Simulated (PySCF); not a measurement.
These are PySCF 2.14.0 with B3LYP-D3(BJ)/def2-TZVP values and carry that method's errors. Isolated molecules, 0 K electronic values unless said otherwise. 

Reference species (SMILES): `C=C1CC1` (neutral, multiplicity 1).

The LUMO comes out as -0.10 eV. The dipole moment is 0.45 D. The HOMO–LUMO gap is 7.10 eV.

Changed species: `C=CC=C`.

Task: Predict the effect on the LUMO, dipole moment and HOMO–LUMO gap.

Result: the LUMO falls by 0.97 eV, to -1.07 eV; the dipole moment falls by 0.45 D, to 0.00 D; the HOMO–LUMO gap decreases by 1.57 eV, to 5.53 eV.
